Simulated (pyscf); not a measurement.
Routes from H₂C=C=OH⁺ (SMILES C=C=[OH+]) + H₂ (SMILES [H][H])

The steps listed break at most two bonds and form at most three. Each was searched with GFN2-xTB (tblite) first. Structures and frequencies: ωB97X-D3(BJ)/def2-SVP in PySCF. Energies: ωB97M-D3(BJ)/def2-TZVP, kcal/mol, from the separated reactants, singlet surface; ΔG‡ with ideal gas, 1 atm, RRHO with modes under 100 cm⁻¹ raised to 100, one conformer, R ln 2 for chiral ones without a mode under 150 cm⁻¹.

```
products                                                                              type   ΔE‡     ΔE  ΔG‡ 298 K  ΔG‡ 900 K  ν‡ (cm⁻¹)
----------  ------------------------------------------------------------------------------  ----  -----  ---------  ---------  ---------
H₃C–CH=OH⁺  addition across a multiple bond or ene-type step (H–H broken, C–H, C–H formed)   6.8  -64.8       17.0       34.5       553i
H₃C–CH=OH⁺                         multi-bond step (C–H, H–H broken, C–H, C–H, C–H formed)  34.9  -64.8       40.9       54.2       517i
```

ΔE is for the product conformer with O–H turned towards the methyl group. The descent of row 1 ends in the conformer with O–H turned away from it, which is slightly lower at ωB97X-D3(BJ)/def2-SVP.

Row 2: On the product side the descent keeps its mirror plane and ends at the top of the methyl group's rotation, which is not a minimum, 100.8 kcal/mol under the saddle at ωB97X-D3(BJ)/def2-TZVP.

Plain bond fissions and candidates not yet searched are not listed, and one of them may be faster. Each barrier is that of the saddle found; lower ones may exist.
